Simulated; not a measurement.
Born–Oppenheimer molecular dynamics of CH₇FSi (10 atoms, charge 0, multiplicity 1). It starts at the highest image of a converged band. Of that band: Neighbouring images differ by up to 1.4 eV, so the band resolves the path poorly. A vibrational analysis at the climbing image gives one clearly imaginary mode, 797i cm⁻¹: a first-order saddle point.

The calculation used an electronic-structure code, RKS PBE-D4/def2-SVPD.

```json
{
 "ensemble": "NVE (velocity Verlet)",
 "time step": "0.5 fs",
 "steps asked": "200",
 "starting velocities drawn for": "100 K",
 "seed": "2366"
}
```

Frames 2.5 fs apart, positions in Å, forces in eV/Å.

Velocities at 20.0 fs (Å/ps):

```
Si -2.50 0.19 -0.32
C 2.85 0.43 3.94
H 5.31 -1.60 11.08
H -4.77 -0.43 -3.43
H -8.61 -8.67 -6.41
H -2.23 -2.24 11.24
H 7.03 3.75 -13.20
H -3.71 3.40 1.29
F 1.82 -0.32 -2.16
H 8.31 1.41 2.06
```

```xyz
10
Properties=species:S:1:pos:R:3:forces:R:3 time_fs=20.0 energy_less_start_eV=0.028 T=74
Si -0.235 0.124 0.035 -0.53 -0.30 -0.62
C -0.038 -0.004 2.207 1.99 0.80 -0.10
H -0.660 -0.051 3.079 -0.69 -0.22 1.32
H 0.651 -0.875 2.197 -0.32 0.13 -0.01
H 0.543 0.960 2.296 -0.42 -0.64 -0.11
H 1.296 0.288 0.090 -0.33 -0.18 0.11
H -0.633 1.434 -0.519 -0.05 0.29 -0.22
H -0.428 -1.174 -0.714 0.11 0.22 0.09
F -2.105 -0.044 0.644 0.58 0.03 -0.37
H -1.051 0.000 1.618 -0.32 -0.14 -0.09
10
Properties=species:S:1:pos:R:3:forces:R:3 time_fs=22.5 energy_less_start_eV=-0.054 T=153
Si -0.242 0.124 0.034 -0.78 0.14 -0.74
C -0.028 -0.001 2.217 -0.26 -0.24 0.95
H -0.661 -0.061 3.136 0.17 -0.10 0.00
H 0.633 -0.875 2.188 0.07 -0.20 0.01
H 0.516 0.929 2.279 0.45 0.64 0.08
H 1.281 0.278 0.121 -0.23 -0.15 0.09
H -0.617 1.450 -0.557 0.01 -0.04 -0.05
H -0.433 -1.160 -0.709 0.11 0.01 -0.04
F -2.099 -0.044 0.638 0.62 0.09 -0.45
H -1.039 0.000 1.623 -0.14 -0.15 0.18
10
Properties=species:S:1:pos:R:3:forces:R:3 time_fs=25.0 energy_less_start_eV=-0.066 T=165
Si -0.250 0.125 0.031 -1.15 0.53 -0.79
C -0.018 0.000 2.232 -1.43 -0.55 1.67
H -0.654 -0.076 3.197 0.75 0.06 -0.91
H 0.617 -0.885 2.180 0.27 -0.25 0.03
H 0.512 0.932 2.265 0.61 0.80 0.16
H 1.253 0.258 0.158 0.02 -0.08 0.07
H -0.600 1.463 -0.599 0.06 -0.32 0.11
H -0.433 -1.147 -0.707 0.08 -0.23 -0.20
F -2.092 -0.045 0.631 0.65 0.14 -0.53
H -1.035 -0.010 1.637 0.13 -0.10 0.39
10
Properties=species:S:1:pos:R:3:forces:R:3 time_fs=27.5 energy_less_start_eV=-0.166 T=261
Si -0.261 0.126 0.026 -1.45 0.41 -0.84
C -0.014 -0.001 2.255 -0.08 0.28 1.23
H -0.608 -0.089 3.211 0.39 0.10 -0.23
H 0.616 -0.907 2.173 0.06 0.25 0.06
H 0.540 0.974 2.261 -0.21 -0.65 0.16
H 1.226 0.234 0.199 0.20 -0.02 0.05
H -0.580 1.459 -0.634 0.03 -0.33 0.14
H -0.428 -1.145 -0.716 0.07 -0.23 -0.23
F -2.082 -0.045 0.621 0.76 0.19 -0.62
H -1.024 -0.025 1.674 0.24 0.00 0.29
10
Properties=species:S:1:pos:R:3:forces:R:3 time_fs=30.0 energy_less_start_eV=-0.237 T=330
Si -0.275 0.129 0.019 -1.51 -0.20 -0.91
C -0.011 0.000 2.283 1.33 0.37 0.20
H -0.540 -0.097 3.216 -0.38 0.01 1.27
H 0.618 -0.915 2.170 -0.07 0.50 0.07
H 0.558 0.983 2.265 -0.48 -1.02 0.14
H 1.209 0.208 0.242 0.11 0.03 0.01
H -0.558 1.436 -0.663 -0.05 -0.04 0.02
H -0.418 -1.156 -0.738 0.07 0.02 -0.10
F -2.070 -0.044 0.610 0.93 0.24 -0.69
H -1.000 -0.040 1.727 0.04 0.09 -0.02
10
Properties=species:S:1:pos:R:3:forces:R:3 time_fs=32.5 energy_less_start_eV=-0.396 T=483
Si -0.293 0.131 0.011 -1.34 -0.84 -0.98
C -0.001 0.001 2.314 0.45 -0.56 1.12
H -0.490 -0.103 3.286 -0.09 0.05 0.77
H 0.618 -0.897 2.171 0.17 0.09 0.06
H 0.552 0.940 2.279 0.17 0.23 0.08
H 1.198 0.184 0.286 -0.15 0.08 -0.03
H -0.540 1.411 -0.690 -0.11 0.29 -0.14
H -0.404 -1.165 -0.766 0.07 0.25 0.03
F -2.055 -0.043 0.597 1.08 0.27 -0.72
H -0.974 -0.050 1.780 -0.25 0.14 -0.18
10
Properties=species:S:1:pos:R:3:forces:R:3 time_fs=35.0 energy_less_start_eV=-0.517 T=601
Si -0.313 0.131 0.000 -1.08 -0.93 -1.12
C 0.010 0.000 2.350 -0.92 -1.17 2.65
H -0.444 -0.105 3.398 0.50 0.15 -0.71
H 0.628 -0.874 2.175 0.40 -0.39 0.04
H 0.556 0.910 2.297 0.66 1.19 0.01
H 1.178 0.165 0.328 -0.35 0.12 -0.06
H -0.527 1.402 -0.725 -0.11 0.32 -0.15
H -0.387 -1.161 -0.793 0.03 0.28 0.04
F -2.037 -0.041 0.582 1.08 0.28 -0.68
H -0.961 -0.052 1.823 -0.19 0.15 -0.01
10
Properties=species:S:1:pos:R:3:forces:R:3 time_fs=37.5 energy_less_start_eV=-0.743 T=818
Si -0.335 0.129 -0.013 -0.84 -0.45 -1.41
C 0.017 -0.006 2.399 0.00 -0.06 2.44
H -0.371 -0.100 3.474 0.41 0.08 -0.83
H 0.659 -0.871 2.182 0.06 -0.09 0.14
H 0.592 0.937 2.316 -0.22 -0.15 0.08
H 1.138 0.153 0.367 -0.35 0.16 -0.05
H -0.521 1.410 -0.768 -0.06 0.03 0.02
H -0.367 -1.141 -0.819 -0.04 0.09 -0.09
F -2.015 -0.038 0.564 0.91 0.26 -0.54
H -0.958 -0.045 1.866 0.13 0.13 0.25
10
Properties=species:S:1:pos:R:3:forces:R:3 time_fs=40.0 energy_less_start_eV=-0.934 T=1004
Si -0.359 0.127 -0.029 -0.63 0.12 -1.84
C 0.025 -0.012 2.459 1.35 0.58 0.79
H -0.277 -0.090 3.507 -0.13 -0.10 0.54
H 0.693 -0.872 2.198 -0.39 0.36 0.27
H 0.617 0.960 2.340 -0.74 -0.99 0.16
H 1.078 0.150 0.403 -0.15 0.17 0.06
H -0.518 1.420 -0.810 -0.03 -0.25 0.18
H -0.350 -1.116 -0.850 -0.09 -0.15 -0.25
F -1.991 -0.034 0.544 0.58 0.20 -0.28
H -0.948 -0.031 1.923 0.23 0.05 0.36
10
Properties=species:S:1:pos:R:3:forces:R:3 time_fs=42.5 energy_less_start_eV=-1.155 T=1217
Si -0.385 0.124 -0.049 -0.25 0.31 -2.33
C 0.039 -0.016 2.524 1.20 0.25 0.29
H -0.188 -0.086 3.571 -0.35 -0.19 1.20
H 0.706 -0.855 2.229 -0.31 0.12 0.20
H 0.602 0.931 2.372 -0.22 -0.22 0.08
H 1.010 0.157 0.443 0.10 0.15 0.23
H -0.517 1.417 -0.842 -0.03 -0.27 0.18
H -0.338 -1.099 -0.895 -0.08 -0.19 -0.26
F -1.964 -0.029 0.524 0.02 0.10 0.14
H -0.926 -0.014 2.000 -0.07 -0.07 0.27
10
Properties=species:S:1:pos:R:3:forces:R:3 time_fs=45.0 energy_less_start_eV=-1.336 T=1393
Si -0.411 0.122 -0.074 0.66 0.09 -2.73
C 0.058 -0.019 2.592 -0.16 -0.51 2.14
H -0.117 -0.092 3.693 -0.08 -0.08 -0.31
H 0.703 -0.833 2.271 0.15 -0.54 -0.03
H 0.577 0.893 2.409 0.66 1.20 -0.10
H 0.946 0.174 0.496 0.12 0.09 0.27
H -0.518 1.398 -0.865 -0.04 -0.03 0.01
H -0.331 -1.093 -0.954 -0.06 0.00 -0.08
F -1.938 -0.025 0.504 -0.86 -0.04 0.66
H -0.909 -0.002 2.094 -0.39 -0.18 0.17
10
Properties=species:S:1:pos:R:3:forces:R:3 time_fs=47.5 energy_less_start_eV=-1.498 T=1549
Si -0.436 0.121 -0.105 2.02 -0.15 -2.88
C 0.077 -0.024 2.669 -0.13 0.16 2.32
H -0.053 -0.103 3.802 0.03 0.03 -1.02
H 0.705 -0.839 2.313 0.11 -0.44 -0.01
H 0.584 0.915 2.442 0.26 0.39 0.14
H 0.888 0.196 0.564 -0.14 0.00 0.08
H -0.522 1.379 -0.887 -0.04 0.29 -0.21
H -0.328 -1.086 -1.018 -0.03 0.17 0.12
F -1.915 -0.020 0.487 -1.91 -0.20 1.22
H -0.912 0.000 2.198 -0.16 -0.23 0.25
```

Of the whole run (100 fs, mean temperature of the second half 2123 K): The conserved energy stayed within 0.14 meV per atom of its start (net change 0.092 meV per atom), so the integration is sound. The kinetic energy rose, since the run started high on the potential surface and went downhill. It ends in pieces (CH4 + FH3Si), so much of that is their flight and rotation, not heat. A run of 0.1 ps of so small a system gives no equilibrium averages. The orbitals stay closed-shell, which can raise the energy where a bond breaks towards radicals; this wasn't checked here.

Time of the run: 3.1 min on 4 threads of Arm Neoverse V1, with other jobs on the host, peak memory 0.14 GiB.
